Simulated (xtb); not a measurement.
**CH3BN− ([B(CN)H3]-) at GFN1-xTB**

Aim: the vertical ionisation energy of CH3BN− ([B(CN)H3]-) at GFN1-xTB, from 2 runs. 

The results are computed with xtb 6.7.1.

4 further runs of the same task are left out: 1 that didn't finish, 3 set aside as unsound or not needed.

## 1. The molecule

CH3BN−: 6 atoms, total charge -1, spin state singlet. SMILES: `[H][B-]([H])([H])C#N`. The shape is that of a GFN2-xTB optimisation.

Bond lengths: B1–C2 1.555 Å, C2–N3 1.159 Å, B1–H4 1.224 Å, B1–H5 1.225 Å, B1–H6 1.224 Å. Angles: B1–C2–N3 179.5°, C2–B1–H4 108.6°, C2–B1–H5 108.7°, C2–B1–H6 108.8°, H4–B1–H5 110.2°, H4–B1–H6 110.3°, H5–B1–H6 110.2°.

## 2. Energy and gradient at GFN1-xTB

Input file struc.xyz:

```xyz
6
start
B     -0.00884000    -0.00089000    -0.51520000
C      0.01259000     0.00301000     1.03977000
N      0.03714000     0.00216000     2.19827000
H      1.14641000     0.00402000    -0.92092000
H     -0.59861000     1.00052000    -0.90326000
H     -0.58870000    -1.00883000    -0.89866000
```

Started as:

```
$ xtb --grad -c -1 --json --gfn 1 -- struc.xyz | tee xtb.out
```

The program printed:

```text
* xtb version 6.7.1
[...]
          :  # basis functions                  18          :
[...]
          :  # electrons                        16          :
[...]
          :  Hamiltonian                  GFN1-xTB          :
[...]
          :  net charge                         -1          :
          :  unpaired electrons                  0          :
[...]
   *** convergence criteria satisfied after 9 iterations ***
[...]
         ::                     SUMMARY                     ::
         :::::::::::::::::::::::::::::::::::::::::::::::::::::
         :: total energy              -8.493033426894 Eh    ::
         :: gradient norm              0.005477825957 Eh/a0 ::
         :: HOMO-LUMO gap              6.058245979277 eV    ::
         ::.................................................::
         :: SCC energy                -8.625704162108 Eh    ::
         :: -> electrostatic           0.138876575610 Eh    ::
         :: repulsion energy           0.133829554387 Eh    ::
         :: dispersion energy         -0.001158819173 Eh    ::
         :: halogen bond corr.         0.000000000000 Eh    ::
         :: add. restraining           0.000000000000 Eh    ::
         :: total charge              -1.000000000000 e     ::
         :::::::::::::::::::::::::::::::::::::::::::::::::::::
[...]
         8        2.0000           -0.2064448              -5.6176 (HOMO)
         9                          0.0161916               0.4406 (LUMO)
[...]
     #   Z sym  total        # sym  WBO       # sym  WBO       # sym  WBO
 ---------------------------------------------------------------------------
     1   5 B    3.829 --     2 C    1.003     6 H    0.930     5 H    0.930
                             4 H    0.930
     2   6 C    3.848 --     3 N    2.795     1 B    1.003
     3   7 N    2.931 --     2 C    2.795
     4   1 H    0.988 --     1 B    0.930
     5   1 H    0.988 --     1 B    0.930
     6   1 H    0.988 --     1 B    0.930
 ---------------------------------------------------------------------------
[...]
          | TOTAL ENERGY               -8.493033426894 Eh   |
          | GRADIENT NORM               0.005477825957 Eh/α |
          | HOMO-LUMO GAP               6.058245979277 eV   |
           -------------------------------------------------
[...]
```

Standard error:

```text
normal termination of xtb
```

Wall time 0.021 s (1 thread of Intel Xeon 6975P-C (Granite Rapids), shared host).

## 3. Doublet neutral CH3BN at the same level

Input file in.coord:

```
$coord angs
    -0.0088400    -0.0008900    -0.5152000  B
     0.0125900     0.0030100     1.0397700  C
     0.0371400     0.0021600     2.1982700  N
     1.1464100     0.0040200    -0.9209200  H
    -0.5986100     1.0005200    -0.9032600  H
    -0.5887000    -1.0088300    -0.8986600  H
$end
```

Started as:

```
$ xtb in.coord --grad -u 1 --gfn 1 > xtb.out 2> xtb.err
```

The program printed:

```text
* xtb version 6.7.1
[...]
          :  # basis functions                  18          :
[...]
          :  # electrons                        15          :
[...]
          :  Hamiltonian                  GFN1-xTB          :
[...]
          :  net charge                          0          :
          :  unpaired electrons                  1          :
[...]
   *** convergence criteria satisfied after 14 iterations ***
[...]
         ::                     SUMMARY                     ::
         :::::::::::::::::::::::::::::::::::::::::::::::::::::
         :: total energy              -8.157523109636 Eh    ::
         :: gradient norm              0.042546719296 Eh/a0 ::
         :: HOMO-LUMO gap              6.225833849595 eV    ::
         ::.................................................::
         :: SCC energy                -8.290193844850 Eh    ::
         :: -> electrostatic           0.009865584653 Eh    ::
         :: repulsion energy           0.133829554387 Eh    ::
         :: dispersion energy         -0.001158819173 Eh    ::
         :: halogen bond corr.         0.000000000000 Eh    ::
         :: add. restraining           0.000000000000 Eh    ::
         :: total charge               0.000000000358 e     ::
         :::::::::::::::::::::::::::::::::::::::::::::::::::::
[...]
         8        1.4987           -0.4673856             -12.7182 (HOMO)
         9                         -0.2385904              -6.4924 (LUMO)
[...]
     #   Z sym  total        # sym  WBO       # sym  WBO       # sym  WBO
 ---------------------------------------------------------------------------
     1   5 B    3.379 --     2 C    1.069     6 H    0.751     4 H    0.750
                             5 H    0.749
     2   6 C    3.812 --     3 N    2.641     1 B    1.069
     3   7 N    2.764 --     2 C    2.641
     4   1 H    0.831 --     1 B    0.750
     5   1 H    0.829 --     1 B    0.749
     6   1 H    0.830 --     1 B    0.751
 ---------------------------------------------------------------------------
[...]
          | TOTAL ENERGY               -8.157523109636 Eh   |
          | GRADIENT NORM               0.042546719296 Eh/α |
          | HOMO-LUMO GAP               6.225833849595 eV   |
           -------------------------------------------------
[...]
```

Standard error:

```text
normal termination of xtb
```

Wall time 0.025 s (1 thread of Intel Xeon 6975P-C (Granite Rapids), shared host).

## 4. Results

At GFN1-xTB:

| quantity | value |
| --- | --- |
| singlet CH3BN−: total energy | -8.49303 Eh |
| singlet CH3BN−: HOMO energy | -5.62 eV |
| singlet CH3BN−: LUMO energy | 0.44 eV |
| singlet CH3BN−: HOMO–LUMO gap | 6.06 eV |
| singlet CH3BN−: dispersion energy | -3.04 kJ/mol |
| singlet CH3BN−: largest force on an atom | 0.147 eV/Å |
| doublet neutral CH3BN: total energy | -8.15752 Eh |
| doublet neutral CH3BN: dipole moment | 2.68 D |
| doublet neutral CH3BN: HOMO energy (partly filled) | -12.72 eV |
| doublet neutral CH3BN: LUMO energy | -6.49 eV |
| doublet neutral CH3BN: dispersion energy | -3.04 kJ/mol |
| doublet neutral CH3BN: largest force on an atom | 1.559 eV/Å |
| vertical detachment energy (to the doublet neutral) | 9.130 eV |

In words: The vertical ionisation energy comes to 9.13 eV (211 kcal/mol). xTB total energies overstate such differences by several eV unless an empirical shift is taken off; none is applied here. Mulliken charges (singlet CH3BN−) run from -0.52 on N3 to +0.16 on C2. Mulliken charges (doublet neutral CH3BN) run from -0.25 on N3 to +0.17 on C2.
